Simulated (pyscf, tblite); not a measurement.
H₂C=CH–OH + H• -> •H₂C–CH=O + H₂: energy along the mass-weighted descent from the GFN2-xTB with spin polarisation saddle (tblite), relative to the relaxed reactant side, a complex of the molecules.

```
s (amu^1/2 bohr) | E (kcal/mol)
    -3.24 | # 0.3
    -3.10 | # 0.4
    -2.93 | # 0.6
    -2.66 | ## 1.0
    -2.16 | ##### 2.1
   -0.960 | ########## 4.3
    0.120 | ############################## 13.0
    0.593 | ############################ 12.2
    0.980 | ########################## 11.5
     1.25 | ######################### 11.1
     1.51 | ######################## 10.6
     1.79 | ######################## 10.3
     1.95 | ####################### 10.1
     2.09 | ####################### 10.0
     2.23 | ####################### 9.9
```

Question: The GFN2-xTB with spin polarisation barrier from the reactant side is 13.2 kcal/mol. What does ωB97X-D3(BJ) (PySCF) give from its own reactant-side minimum, in def2-SVP and in def2-TZVP?

Answer: 14.2 kcal/mol in the double-zeta basis after reoptimising the saddle, and 14.2 kcal/mol in the triple-zeta single point, so the tight-binding barrier lies 1.1 kcal/mol under the latter. The imaginary mode goes from 992i to 2348i cm⁻¹.
